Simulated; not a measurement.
Input (BLYP/def2-TZVPD):

Input:
```yaml
crystal:
  periodic: [false, false, false]
  atoms:
    - {symbol: C, position_ang: [1.01507197, -0.58561759, 0.00621102]}
    - {symbol: C, position_ang: [2.42102843, -0.10465548, 0.00237052]}
    - {symbol: C, position_ang: [0.03438900, 0.59146367, -0.00567664]}
    - {symbol: H, position_ang: [0.81158166, -1.19058228, 0.89273520]}
    - {symbol: H, position_ang: [0.81257307, -1.20754575, -0.86872628]}
    - {symbol: Cl, position_ang: [-1.68292060, 0.01861049, -0.00112644]}
    - {symbol: H, position_ang: [2.92912026, 0.11926184, -0.92547672]}
    - {symbol: H, position_ang: [2.92807801, 0.13709513, 0.92630458]}
    - {symbol: H, position_ang: [0.15218135, 1.21766313, 0.87507589]}
    - {symbol: H, position_ang: [0.15317941, 1.20058596, -0.89819258]}
basis:
  gaussian:
    orbitals: def2-TZVPD
hamiltonian:
  xc: {name: BLYP}
magnetization: {spin_polarized: true, initial_magnetization: 1}
output: {forces: true}
```

Output:

```
Functional definition: BLYP
integrals: 0.12 GiB planned
1108 factors; their error is unknown
mean field: 1.19 GiB planned
mean field evaluation 1: about -15696.7408 eV, gradient 7.1e1 eV
mean field evaluation 2: about -15306.8896 eV, gradient 2.2e2 eV
mean field evaluation 4: about -15728.4810 eV, gradient 1.4e1 eV
mean field evaluation 8: about -15729.6818 eV, gradient 3.0e-1 eV
mean field evaluation 16: about -15729.6329 eV, gradient 1.4e-3 eV
mean field evaluation 32: about -15724.8008 eV, gradient 1.7e-4 eV
mean field -15729.63287839 eV, -578.0533463527 hartree, gradient 7.2e-5 eV, S^2 0.753164; 2 other end points of the search recorded, 0 dependent functions left out
the calculation of the forces begins
reference -15729.63327455 eV, -578.0533609114 hartree; 21, 20 occupied and 190, 191 virtual orbitals, 1108 factors
Total energy: -15729.63327455 eV, -578.0533609114 hartree
Atom 0 at     1.015072    -0.585618     0.006211 Å, force     0.157061    -0.094185     0.000995 eV/Å
Atom 1 at     2.421028    -0.104655     0.002371 Å, force     0.017840    -0.034553     0.000343 eV/Å
Atom 2 at     0.034389     0.591464    -0.005677 Å, force     0.096123     0.128695    -0.001185 eV/Å
Atom 3 at     0.811582    -1.190582     0.892735 Å, force    -0.040611    -0.131499     0.189621 eV/Å
Atom 4 at     0.812573    -1.207546    -0.868726 Å, force    -0.040399    -0.135127    -0.187099 eV/Å
Atom 5 at    -1.682921     0.018610    -0.001126 Å, force    -0.488712    -0.115634     0.000839 eV/Å
Atom 6 at     2.929120     0.119262    -0.925477 Å, force     0.123254     0.049361    -0.193462 eV/Å
Atom 7 at     2.928078     0.137095     0.926305 Å, force     0.123037     0.053079     0.192614 eV/Å
Atom 8 at     0.152181     1.217663     0.875076 Å, force     0.026100     0.141684     0.180675 eV/Å
Atom 9 at     0.153179     1.200586    -0.898193 Å, force     0.026305     0.138179    -0.183341 eV/Å
Dipole moment:     0.402417     0.092759    -0.000667 e Å
```

It need not be the lowest isomer of its formula.
